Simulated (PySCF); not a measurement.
A species of formula C4H8S has this rotational fingerprint, computed with CAM-B3LYP/def2-SVPD in PySCF (dipole) on a GFN2-xTB geometry, gas phase:

```
Rotational constants : A = 9772, B = 2029, C = 1716 MHz
Dipole components    : |μa| = 0.68 D, |μb| = 1.38 D, |μc| = 0.00 D
Inertial defect      : -6.36 u·Å²
κ                    : -0.92
```

Task: Which candidate fits, each taken in the one conformer that was computed?
A. `[CH3:1][CH2:2][C:3]([CH3:4])=[S:5]` with C1–C2–C3–C4 -176°
B. `[CH3:1][S:2][CH:3]1[CH2:4][CH2:5]1` with C1–S2–C3–C4 -148°
C. `[CH3:1]/[CH:2]=[CH:3]/[S:4][CH3:5]` with C2–C3–S4–C5 0°

Result: C. It is C/C=C/SC, a near-prolate asymmetric top, point group Cs. The candidates at the same level (rigid rotor, commonest isotopes):

```json
{"SMILES": "CSC1CC1", "A (MHz)": "8802", "B (MHz)": "2661", "C (MHz)": "2271", "μa (D)": "0.49", "μb (D)": "1.56", "μc (D)": "0.51", "Δ (u·Å²)": "-24.76", "point group": "C1", "rotor": "asymmetric top"}
{"SMILES": "C/C=C/SC", "A (MHz)": "9772", "B (MHz)": "2029", "C (MHz)": "1716", "μa (D)": "0.68", "μb (D)": "1.38", "μc (D)": "0.00", "Δ (u·Å²)": "-6.36", "point group": "Cs", "rotor": "near-prolate asymmetric top"}
{"SMILES": "CCC(C)=S", "A (MHz)": "4944", "B (MHz)": "3506", "C (MHz)": "2133", "μa (D)": "0.86", "μb (D)": "2.71", "μc (D)": "0.01", "Δ (u·Å²)": "-9.43", "point group": "near Cs", "rotor": "asymmetric top"}
```

`CCC(C)=S` has B 73 % too high; `CSC1CC1` has C 32 % too high. In the right answer the mirror of this Cs structure is the ab plane, so μc vanishes by symmetry. No structure here is proved a minimum.

Timing: 3 timed runs behind this (TDDFT CAM-B3LYP/def2-SVPD; inputs of 13 atoms) took 19 to 22 s of wall time each, on one thread (processor not recorded).
